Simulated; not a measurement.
Gas-phase electronic energies from the program, PBE0-D4/def2-TZVP geometries. CCSD(T)/CBS is the MP2 limit (def2-TZVPP, def2-QZVPP) plus CCSD(T) − MP2 in def2-TZVPP, frozen cores. This one scheme is used for every species. DFT in def2-TZVPP. B3LYP here is the variant with VWN-RPA as its local correlation; programs differ in this. Each species was taken in one conformer, which may not be the lowest.

Consider the formal exchange of groups at a C–C bond: `N=CCC=N` + `C=S` → `N=CC=S` + `CC=N`.

```json
{"level": "r2SCAN-D4", "ΔE (kcal/mol)": "-6.4"}
{"level": "PBE0-D4", "ΔE (kcal/mol)": "-5.4"}
{"level": "PBE", "ΔE (kcal/mol)": "-6.5"}
{"level": "B3LYP", "ΔE (kcal/mol)": "-5.1"}
```

Problem. What does CCSD(T)/CBS give? (An estimate is asked.)

Solution. The program gave: -4.1 kcal/mol. The listed levels differ from it by -2.3, -1.3, -2.4, -1.0 kcal/mol.

Largest T1 diagnostic among the species: 0.016.

In def2-TZVPP, CCSD(T) changes the Hartree–Fock value by −2.8 kcal/mol (the triples alone add −1.0 kcal/mol) and MP2 changes it by −3.5 kcal/mol. From PBE to PBE0 (25 % exact exchange), in def2-TZVPP and without D4, ΔE moves by +1.1 kcal/mol.

CCSD(T)/CBS has its own doubt, a few kJ/mol and more with outer-core shells, so smaller differences from it don't rank the levels.

Wall-clock times of runs on species here (4 to 11 atoms): PBE0-D4/def2-TZVPP single point (4 runs), 0.6 to 2.5 s each on 2 to 4 threads; PBE0-D4/def2-TZVP vibrational analysis (3 runs), 12 to 80 s each on 2 threads. They ran on Arm Neoverse V1 or Arm Neoverse V2 (where recorded). Some hosts were shared, and the program was a development build.
